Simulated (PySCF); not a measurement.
# FCI/STO-3G run of H2S2

What is the energy change on altering one bond length of H2S2 at FCI/STO-3G? The job is set up through a Python script.

Program for the calculation: PySCF 2.14.0.

8 further runs of the same task are left out: 8 set aside as unsound or not needed.

## 1. The system as given

H2S2 has 4 atoms, charge 0, and is taken as a singlet. The coordinates come from a GFN2-xTB relaxation.

Bond lengths: S1–S2 2.045 Å, S1–H3 1.340 Å, S2–H4 1.340 Å. Angles: S1–S2–H4 98.2°, S2–S1–H3 98.1°.

## 2. A single-point energy at FCI/STO-3G

start.xyz

```xyz
4

S     -0.427380    -0.511820    -0.893940
S     -0.422510     0.717510     0.740680
H      0.706880    -0.077850    -1.459730
H      0.143010    -0.127830     1.612990
```

run.py

```python
from pyscf import gto, scf, mcscf
from pyscf import fci

mol = gto.M(
    atom='start.xyz',
    verbose=3,
    charge=0,
    max_memory=1860,
    basis='sto-3g',
)

mf = scf.RHF(mol)
mf.conv_tol = 1e-10
mf.kernel()
if not mf.converged:
    mf = mf.newton().run(mf.mo_coeff, mf.mo_occ)

cas = mcscf.CASCI(mf, mf.mo_coeff.shape[-1] - 10, (mol.nelec[0] - 10, mol.nelec[1] - 10))  # full CI above the frozen core
cas.fcisolver = fci.direct_spin0.FCI(mol)  # even spin states alone
cas.kernel()
print('<S^2> = %.4f' % cas.fcisolver.spin_square(cas.ci, cas.ncas, cas.nelecas)[0])
e_final = cas.e_tot
print(f'total energy: {e_final:.8f} hartree')
```

The run is started by

```
OMP_NUM_THREADS=1 python run.py
```

Log:

```text
converged SCF energy = -787.490681887508
CASCI E = -787.559431419813  E(CI) = -37.4017076694347  S^2 = 0.0000000
<S^2> = 0.0000
total energy: -787.55943142 hartree
```

Wall time 0.95 s (1 thread of Arm Neoverse V1, shared host); peak memory 0.12 GiB.

## 3. The distorted shape, same level

input.py

```python
from pyscf import gto, scf, mcscf
from pyscf import fci

mol = gto.M(
    atom=[
    ('S', (-0.879786, 0.164437, -1.591773)),
    ('S', (-0.874916, 1.393767, 0.042847)),
    ('H', (0.254474, 0.598407, -2.157563)),
    ('H', (0.143010, -0.127830, 1.612990)),
],
    charge=0,
    verbose=3,
    max_memory=1860,
    basis='sto-3g',
)

calc0 = scf.RHF(mol)
calc0.conv_tol = 1e-10
calc0.kernel()
if not calc0.converged:
    calc0 = calc0.newton().run(calc0.mo_coeff, calc0.mo_occ)

cas = mcscf.CASCI(calc0, calc0.mo_coeff.shape[-1] - 10, (mol.nelec[0] - 10, mol.nelec[1] - 10))  # full CI above the frozen core
cas.fcisolver = fci.direct_spin0.FCI(mol)  # even spin states alone
cas.kernel()
print('<S^2> = %.4f' % cas.fcisolver.spin_square(cas.ci, cas.ncas, cas.nelecas)[0])
e_final = cas.e_tot
print('E(%s) = %.9f' % ('FCI', e_final))
```

The run is started by

```
OMP_NUM_THREADS=1 python input.py
```

Log:

```text
converged SCF energy = -787.266586525054
CASCI E = -787.443409817618  E(CI) = -35.9217498323364  S^2 = 0.0000000
<S^2> = 0.0000
E(FCI) = -787.443409818
```

Wall time 1.1 s (1 thread of Arm Neoverse V1, shared host); peak memory 0.12 GiB.

## 4. What came out

Level: FCI/STO-3G, 10 core orbitals frozen.

```
                                                         quantity          value
                                        first shape: total energy  -787.55943 Eh
                first shape: dipole moment (Hartree–Fock density)         1.08 D
                 first shape: HOMO energy (Hartree–Fock orbitals)       -7.35 eV
                 first shape: LUMO energy (Hartree–Fock orbitals)        9.34 eV
               first shape: HOMO–LUMO gap (Hartree–Fock orbitals)       16.68 eV
        first shape: correlation energy (10 core orbitals frozen)      -68.7 mEh
                                    distorted shape: total energy  -787.44341 Eh
            distorted shape: dipole moment (Hartree–Fock density)         1.10 D
             distorted shape: HOMO energy (Hartree–Fock orbitals)       -5.86 eV
             distorted shape: LUMO energy (Hartree–Fock orbitals)        3.08 eV
           distorted shape: HOMO–LUMO gap (Hartree–Fock orbitals)        8.93 eV
    distorted shape: correlation energy (10 core orbitals frozen)     -176.8 mEh
energy change with the S2–H4 bond stretched from 1.340 to 2.412 Å       3.157 eV
```

In words: With the S2–H4 bond stretched from 1.340 to 2.412 Å the energy rises by 3.16 eV (73 kcal/mol). The first shape isn't relaxed at this level, so the change isn't measured from a minimum. The minimal basis adds a large error of its own.
